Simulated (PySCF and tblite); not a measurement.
The numbers below are computed, except where a source is named.
C4H10O, numbered as in [CH3:1][CH2:2][CH2:3][CH2:4][OH:5].

Free energies: PBE0-D3(BJ)/def2-TZVP on PBE0-D3(BJ)/def2-SVP structures plus GFN2-xTB thermal terms, symmetry and mirror images included. Conformers within 4 kcal/mol (GFN2-xTB free energy) were kept, 7 at most. Run with PySCF (density fitting) and tblite.

Rotational constants are equilibrium values for the commonest isotopes; dipoles come from the energy level named.

Torsions listed: C1–C2–C3–C4, C2–C3–C4–O5, C3–C4–O5–H5. Of a mirror pair one member is shown.

| conformer | shape | symmetry |
| --- | --- | --- |
| 1 | 180°, 63°, -67° | C1 (pair) |
| 2 | 180°, 178°, 60° | C1 (pair) |
| 3 | -176°, 58°, 61° | C1 (pair) |
| 4 | 64°, 54°, 60° | C1 (pair) |
| 5 | 62°, 59°, -66° | C1 (pair) |
| 6 | 65°, 180°, -58° | C1 (pair) |

Not shown: 1 more, 5.1 % in all.

Give the rotational constants and dipole components, as needed to look for these species in a jet-cooled rotational spectrum.


| conformer | A (MHz) | B (MHz) | C (MHz) | abs μa (D) | abs μb (D) | abs μc (D) | κ | Ic−Ia−Ib (u Å²) |
| --- | --- | --- | --- | --- | --- | --- | --- | --- |
| 1 | 12569 | 2363 | 2173 | 1.38 | 0.06 | 0.96 | -0.96 | -21.5 |
| 2 | 18694 | 1970 | 1873 | 1.25 | 0.18 | 1.11 | -0.99 | -13.7 |
| 3 | 12236 | 2384 | 2201 | 0.60 | 0.92 | 1.04 | -0.96 | -23.6 |
| 4 | 8241 | 3002 | 2752 | 0.10 | 1.54 | 0.34 | -0.91 | -46.0 |
| 5 | 8181 | 3025 | 2745 | 1.69 | 0.02 | 0.35 | -0.90 | -44.7 |
| 6 | 12396 | 2341 | 2153 | 0.96 | 1.29 | 0.68 | -0.96 | -21.9 |

Which type of transition is strongest for conformer 1?

a-type, since that component is clearly the largest; the top is near-prolate.

The cap on conformers cut off some of the population, so the set may be incomplete.

Time and hardware: the calculation behind this (15 atoms in its input) took 3.5 min of wall time on one thread of Arm Neoverse V2. The host was shared with other jobs, which can slow a run.
